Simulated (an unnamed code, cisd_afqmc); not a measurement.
Species: Br, charge 0, doublet.

Property: electron affinity (Br- (singlet) against Br (doublet)), in eV. Open shells are spin-unrestricted; no spin-orbit coupling. Cores are frozen in correlated methods (noble-gas shells, and filled d and f shells in the p block). No relativity. AFQMC/CISD: phaseless, guided by CISD from CCSD amplitudes; bars are statistical, one sigma. Outlying blocks are dropped, and bars are widened where a walk drifts. Over all cases where full CI ran beside it in this data, AFQMC minus full CI had a median of +0.1 mEh and passed +0.4 mEh in a tenth of the cases. CBS(X,Y): correlation extrapolated as X^-3, Hartree-Fock from the larger set. A bracket is a step between two methods taken in the basis named. Double hybrids freeze cores in their MP2 part. Spin-orbit terms, left out, reach several kcal/mol for Br and I, and more for heavier atoms. def2-TZVPD holds few diffuse functions, which lowers the functionals' binding of the extra electron.

Measured: 3.36 eV (pymatgen's periodic table).

```tsv
level	program	electron affinity (eV)	error against that value
PBE/def2-TZVPD	unnamed code	3.50	0.14
B2GP-PLYP/def2-TZVPD	unnamed code	3.43	0.07
CCSD/CBS(aug-cc-pVTZ,aug-cc-pVQZ)	unnamed code	3.48	0.12
CCSD(T)/CBS(aug-cc-pVTZ,aug-cc-pVQZ)	unnamed code	3.56	0.20
CCSDT(Q)/aug-cc-pVTZ	unnamed code	3.38	0.02
CCSDT(Q)/aug-cc-pVQZ	unnamed code	3.48	0.12
AFQMC/CISD/aug-cc-pVTZ	cisd_afqmc	3.38 ± 0.01	0.02
AFQMC/CISD/aug-cc-pVQZ	cisd_afqmc	3.49 ± 0.01	0.13
CCSD(T)/CBS(aug-cc-pVTZ,aug-cc-pVQZ) + [CCSDT(Q) - CCSD(T)]/aug-cc-pVDZ	unnamed code	3.57	0.21
CCSD(T)/CBS(aug-cc-pVTZ,aug-cc-pVQZ) + [CCSDT(Q) - CCSD(T)]/aug-cc-pVQZ + [CCSDTQ - CCSDT(Q)]/aug-cc-pVTZ	unnamed code	3.56	0.20
```

The highest level lies 0.20 eV above the measured value, mainly because spin-orbit coupling is left out: it lowers the ground level of the neutral atom (²P3/2) but hardly touches closed-shell Br-, and so lowers the affinity. The small errors in aug-cc-pVTZ come from a cancellation between this missing term and the small basis.

The unnamed code is a quantum-chemistry and plane-wave program.
